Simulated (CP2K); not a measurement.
# C2H4OS (thioacetic acid): a chain of runs

Aim: energy and forces (revPBE/DZVP-MOLOPT-SR-GTH), then energy and forces, then energy and forces, then energy and forces, then energy and gradient, then energy and forces of C2H4OS (thioacetic acid). The setting varied is the mixing alpha. 

The results are computed with CP2K 2026.2.

**1. The molecule**

C2H4OS has 8 atoms, charge 0, and is taken as a singlet. As SMILES, `CC(=O)S`. The shape is that of a GFN2-xTB optimisation. This is one conformer, not always the lowest.

Bond lengths: C1–C2 1.494 Å, C2–O3 1.195 Å, C2–S4 1.791 Å, C1–H5 1.087 Å, C1–H6 1.088 Å, C1–H7 1.089 Å, S4–H8 1.330 Å. Angles: C1–C2–O3 127.4°, C1–C2–S4 111.9°, O3–C2–S4 120.7°, C2–C1–H5 109.9°, C2–C1–H6 109.7°, C2–C1–H7 109.5°, C2–S4–H8 95.3°, H5–C1–H6 110.0°, H5–C1–H7 109.8°, H6–C1–H7 107.9°.

**2. Energy and forces at revPBE/DZVP-MOLOPT-SR-GTH (core potential) (run 1)**

run.inp

```
&FORCE_EVAL
    METHOD QS
    &DFT
        BASIS_SET_FILE_NAME BASIS_MOLOPT
        POTENTIAL_FILE_NAME GTH_POTENTIALS
        &QS
            METHOD GPW
            EPS_DEFAULT 1.0E-10
        &END QS
        &MGRID
            CUTOFF 400
            REL_CUTOFF 50
            NGRIDS 4
        &END MGRID
        &POISSON
            PERIODIC NONE
            POISSON_SOLVER MULTIPOLE
        &END POISSON
        &SCF
            SCF_GUESS ATOMIC
            EPS_SCF 1.0E-06
            MAX_SCF 150
            ADDED_MOS 5
            &DIAGONALIZATION
                ALGORITHM STANDARD
            &END DIAGONALIZATION
            &MIXING
                METHOD BROYDEN_MIXING
                ALPHA 0.05
            &END MIXING
        &END SCF
        &XC
            &XC_FUNCTIONAL
                &GGA_X_PBE_R
                &END GGA_X_PBE_R
                &GGA_C_PBE
                &END GGA_C_PBE
            &END XC_FUNCTIONAL
        &END XC
        &PRINT
            &MOMENTS
                PERIODIC F
                REFERENCE COM
                MAX_MOMENT 1
            &END MOMENTS
            &MO ON
                ENERGIES T
                OCCUPATION_NUMBERS T
                NDIGITS 6
                &EACH
                    QS_SCF 0
                &END EACH
                ADD_LAST NUMERIC
            &END MO
            &HIRSHFELD OFF
            &END HIRSHFELD
        &END PRINT
    &END DFT
    &SUBSYS
        &CELL
            ABC 9.3 11.2 8.7
            PERIODIC NONE
        &END CELL
        &COORD
            UNIT bohr
            C      0.0177823     1.9980452    -0.0301411
            C      0.6015376    -0.7522622    -0.2826652
            O      2.4535448    -1.6835948    -1.1769592
            S     -1.8824507    -2.6909700     0.9525542
            H      1.5792252     3.1155537    -0.7603691
            H     -0.3122583     2.4562282     1.9470037
            H     -1.7006023     2.4330791    -1.0748573
            H     -0.7567786    -4.8760981     0.4254340
        &END COORD
        &TOPOLOGY
            &CENTER_COORDINATES
            &END CENTER_COORDINATES
        &END TOPOLOGY
        &KIND C
            BASIS_SET DZVP-MOLOPT-SR-GTH-q4
            POTENTIAL GTH-PBE-q4
        &END KIND
        &KIND O
            BASIS_SET DZVP-MOLOPT-SR-GTH-q6
            POTENTIAL GTH-PBE-q6
        &END KIND
        &KIND S
            BASIS_SET DZVP-MOLOPT-SR-GTH-q6
            POTENTIAL GTH-PBE-q6
        &END KIND
        &KIND H
            BASIS_SET DZVP-MOLOPT-SR-GTH-q1
            POTENTIAL GTH-PBE-q1
        &END KIND
    &END SUBSYS
    &PRINT
        &FORCES ON
        &END FORCES
    &END PRINT
&END FORCE_EVAL

&GLOBAL
    PROJECT_NAME run
    RUN_TYPE ENERGY_FORCE
    PRINT_LEVEL MEDIUM
&END GLOBAL
```

Run with:

```console
$ OMP_NUM_THREADS=1 cp2k.psmp run.inp > run.out
```

The program printed, cut to the lines that bear on the results:

```text
CP2K| version string:                                       CP2K version 2026.2
[...]
 GLOBAL| Method name                                                        CP2K
[...]
 GLOBAL| Run type                                                   ENERGY_FORCE
[...]
 DFT| Spin restricted Kohn-Sham (RKS) calculation                            RKS
 DFT| Multiplicity                                                             1
[...]
 DFT| Charge                                                                   0
[...]
 FUNCTIONAL| GGA_X_PBE_R:
[...]
 FUNCTIONAL| GGA_C_PBE:
[...]
 QS| Method:                                                                 GPW
[...]
 QS| Density cutoff [a.u.]:                                                200.0
[...]
 QS| Relative density cutoff [a.u.]:                                        25.0
[...]
                             - Atoms:                                          8
[...]
                             - Spherical basis functions:                     72
[...]
 Number of electrons:                                                         24
[...]
     1 NoMix/Diag. 0.50E-01    1.3     0.93843132       -39.3950214988 -3.94E+01
[...]
    61 Broy./Diag. 0.50E-01    1.6     0.00000053       -40.0336218245  3.03E-06
  *** SCF run converged in    61 steps ***
[...]
  Overlap energy of the core charge distribution:               0.00000185293156
  Self energy of the core charge distribution:                -98.01767234862500
  Core Hamiltonian energy:                                     27.75942582611135
  Hartree energy:                                              40.95637901583465
  Exchange-correlation energy:                                -10.73175617074094
  Total energy:                                               -40.03362182448839
[...]
                     Mulliken Population Analysis
 #  Atom  Element  Kind  Atomic population                           Net charge
       1     C        1          4.255318                             -0.255318
       2     C        1          3.885431                              0.114569
       3     O        2          6.250782                             -0.250782
       4     S        3          5.925229                              0.074771
       5     H        4          0.914181                              0.085819
       6     H        4          0.913814                              0.086186
       7     H        4          0.912921                              0.087079
       8     H        4          0.942324                              0.057676
 # Total charge                             24.000000                 -0.000000
[...]
  Dipole moment [Debye]
    X= -0.1305550E+01 Y=  0.1083046E+01 Z=  0.6183123E+00  Total=      1.8054800
  Decoupling Energy:                                               0.0002391520
 ENERGY| Total FORCE_EVAL ( QS ) energy [hartree]            -40.033644035643519
 FORCES| Atomic forces [hartree/bohr]
 FORCES|   Atom     x               y               z               |f|
 FORCES|      1  2.48878275E-03  5.60329033E-03 -1.88980810E-03   6.41578340E-03
 FORCES|      2 -2.46051312E-02 -1.97422521E-03  1.22002532E-02   2.75346368E-02
 FORCES|      3  3.81155569E-02 -9.85527926E-03 -1.73761280E-02   4.30331504E-02
 FORCES|      4 -1.79349563E-02  2.45241145E-03  8.71601917E-03   2.00909425E-02
 FORCES|      5  3.97823671E-03  3.21484134E-03 -1.75940974E-03   5.40898278E-03
 FORCES|      6 -1.30967375E-03  2.84628547E-03  6.24622562E-03   6.98798403E-03
 FORCES|      7 -5.44662095E-03  2.64129481E-03 -2.90660465E-03   6.71494368E-03
 FORCES|      8  5.34585663E-03 -6.62184258E-03 -2.55913369E-03   8.88685251E-03
 FORCES| Sum     6.32050859E-04 -1.69322366E-03  6.71413833E-04
 FORCES| Total atomic force                                       1.92802779E-03
[...]
```

It took 98 s on 1 thread of Intel Xeon at 2.80GHz (Skylake/Cascade Lake), shared host; peak memory 1.1 GiB.

**3. Energy and forces at revPBE/DZVP-MOLOPT-SR-GTH (core potential) (run 2)**

molecule.inp

```
&GLOBAL
    PROJECT molecule
    RUN_TYPE ENERGY_FORCE
    PRINT_LEVEL MEDIUM
&END GLOBAL

&FORCE_EVAL
    METHOD Quickstep
    &DFT
        BASIS_SET_FILE_NAME BASIS_MOLOPT
        POTENTIAL_FILE_NAME GTH_POTENTIALS
        &QS
            METHOD GPW
            EPS_DEFAULT 1.0E-10
        &END QS
        &MGRID
            CUTOFF 400
            REL_CUTOFF 50
            NGRIDS 4
        &END MGRID
        &POISSON
            PERIODIC NONE
            POISSON_SOLVER MULTIPOLE
        &END POISSON
        &SCF
            SCF_GUESS ATOMIC
            EPS_SCF 1.0E-06
            MAX_SCF 150
            ADDED_MOS 5
            &DIAGONALIZATION
                ALGORITHM STANDARD
            &END DIAGONALIZATION
            &MIXING
                METHOD BROYDEN_MIXING
                ALPHA 0.1
            &END MIXING
        &END SCF
        &XC
            &XC_FUNCTIONAL
                &GGA_X_PBE_R
                &END GGA_X_PBE_R
                &GGA_C_PBE
                &END GGA_C_PBE
            &END XC_FUNCTIONAL
        &END XC
        &PRINT
            &MOMENTS
                PERIODIC F
                REFERENCE COM
                MAX_MOMENT 1
            &END MOMENTS
            &MO ON
                ENERGIES T
                OCCUPATION_NUMBERS T
                NDIGITS 6
                &EACH
                    QS_SCF 0
                &END EACH
                ADD_LAST NUMERIC
            &END MO
            &HIRSHFELD OFF
            &END HIRSHFELD
        &END PRINT
    &END DFT
    &SUBSYS
        &CELL
            ABC 9.3 11.2 8.7
            PERIODIC NONE
        &END CELL
        &COORD
            UNIT bohr
            C      0.0177823     1.9980452    -0.0301411
            C      0.6015376    -0.7522622    -0.2826652
            O      2.4535448    -1.6835948    -1.1769592
            S     -1.8824507    -2.6909700     0.9525542
            H      1.5792252     3.1155537    -0.7603691
            H     -0.3122583     2.4562282     1.9470037
            H     -1.7006023     2.4330791    -1.0748573
            H     -0.7567786    -4.8760981     0.4254340
        &END COORD
        &TOPOLOGY
            &CENTER_COORDINATES
            &END CENTER_COORDINATES
        &END TOPOLOGY
        &KIND C
            BASIS_SET DZVP-MOLOPT-SR-GTH-q4
            POTENTIAL GTH-PBE-q4
        &END KIND
        &KIND O
            BASIS_SET DZVP-MOLOPT-SR-GTH-q6
            POTENTIAL GTH-PBE-q6
        &END KIND
        &KIND S
            BASIS_SET DZVP-MOLOPT-SR-GTH-q6
            POTENTIAL GTH-PBE-q6
        &END KIND
        &KIND H
            BASIS_SET DZVP-MOLOPT-SR-GTH-q1
            POTENTIAL GTH-PBE-q1
        &END KIND
    &END SUBSYS
    &PRINT
        &FORCES ON
        &END FORCES
    &END PRINT
&END FORCE_EVAL
```

Run with:

```console
$ OMP_NUM_THREADS=1 cp2k.psmp -i molecule.inp -o molecule.out
```

The program printed, cut to the lines that bear on the results:

```text
CP2K| version string:                                       CP2K version 2026.2
[...]
 GLOBAL| Method name                                                        CP2K
[...]
 GLOBAL| Run type                                                   ENERGY_FORCE
[...]
 DFT| Spin restricted Kohn-Sham (RKS) calculation                            RKS
 DFT| Multiplicity                                                             1
[...]
 DFT| Charge                                                                   0
[...]
 FUNCTIONAL| GGA_X_PBE_R:
[...]
 FUNCTIONAL| GGA_C_PBE:
[...]
 QS| Method:                                                                 GPW
[...]
 QS| Density cutoff [a.u.]:                                                200.0
[...]
 QS| Relative density cutoff [a.u.]:                                        25.0
[...]
                             - Atoms:                                          8
[...]
                             - Spherical basis functions:                     72
[...]
 Number of electrons:                                                         24
[...]
     1 NoMix/Diag. 0.10E+00    1.4     0.93843132       -39.3950214988 -3.94E+01
[...]
    49 Broy./Diag. 0.10E+00    1.6     0.00000088       -40.0336476870  8.87E-07
  *** SCF run converged in    49 steps ***
[...]
  Overlap energy of the core charge distribution:               0.00000185293156
  Self energy of the core charge distribution:                -98.01767234862500
  Core Hamiltonian energy:                                     27.75941847188101
  Hartree energy:                                              40.95636303558176
  Exchange-correlation energy:                                -10.73175869880019
  Total energy:                                               -40.03364768703086
[...]
  Dipole moment [Debye]
    X= -0.1305577E+01 Y=  0.1083016E+01 Z=  0.6183268E+00  Total=      1.8054864
  Decoupling Energy:                                               0.0002391599
 ENERGY| Total FORCE_EVAL ( QS ) energy [hartree]            -40.033644035661062
[...]
```

Wall time 81 s (1 thread of Intel Xeon at 2.80GHz (Skylake/Cascade Lake), shared host); peak memory 1.1 GiB.

Runs 3 to 4 aren't shown in full; the table further down has their settings and results.

(Continued in part 2 of 2.)
